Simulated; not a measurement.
Input for the program: R-B3LYP/def2-TZVPPD on H2O (SMILES O) with ghost functions. Files ending in .json are basis or fitting sets from the Basis Set Exchange.

Input:
```yaml
crystal:
  periodic: [false, false, false]
  atoms:
    - {symbol: O, position_ang: [0.20833246, -0.05705035, 0.03326065]}
    - {symbol: H, position_ang: [0.33080413, 0.77345075, -0.43858485]}
    - {symbol: H, position_ang: [0.69397147, -0.71782353, -0.47160150]}
basis:
  gaussian:
    orbitals: def2-TZVPPD.json
    ghost_atoms:
      - {symbol: F, position_ang: [0.61609434, 1.14121449, 3.66732710]}
      - {symbol: C, position_ang: [0.22459258, -0.08913176, 3.28979439]}
      - {symbol: F, position_ang: [-0.89864410, -0.39277015, 3.96172538]}
      - {symbol: F, position_ang: [1.17989996, -0.96065759, 3.66008874]}
      - {symbol: H, position_ang: [0.06437184, -0.12802752, 2.21327443]}
hamiltonian:
  xc: {name: B3LYP}
scf: {lower_state_search: off}
```

The log:

```
WARN dft: RAYON_NUM_THREADS=2 ignored (pool sized by the plan → 2); use --threads N
Functional definition: B3LYP
these checks for a lower state are left out or cut short: stability, starts, cluster_reference, orbital_swaps, neighbouring_geometries, increment
integrals: 0.14 GiB planned
1086 factors; their error is unknown
mean field: 1.23 GiB planned
mean field evaluation 1: about -2076.1335 eV, gradient 5.5e1 eV
mean field evaluation 2: about -2063.9332 eV, gradient 9.7e1 eV
mean field evaluation 4: about -2080.8359 eV, gradient 4.1e-1 eV
mean field evaluation 8: about -2080.8399 eV, gradient 1.4e-3 eV
mean field -2080.83986182 eV, -76.4694544780 hartree, gradient 4.2e-6 eV, S^2 0.000000; 0 other end points of the search recorded, 0 dependent functions left out
reference -2080.84005517 eV, -76.4694615834 hartree; 5, 5 occupied and 243, 243 virtual orbitals, 1086 factors
Total energy: -2080.84005517 eV, -76.4694615834 hartree
Checks for a lower state left out: stability, starts, cluster_reference, orbital_swaps, neighbouring_geometries, increment
```

Self-consistency was reached.

Cost: about 2.1 core-seconds (a rough figure).
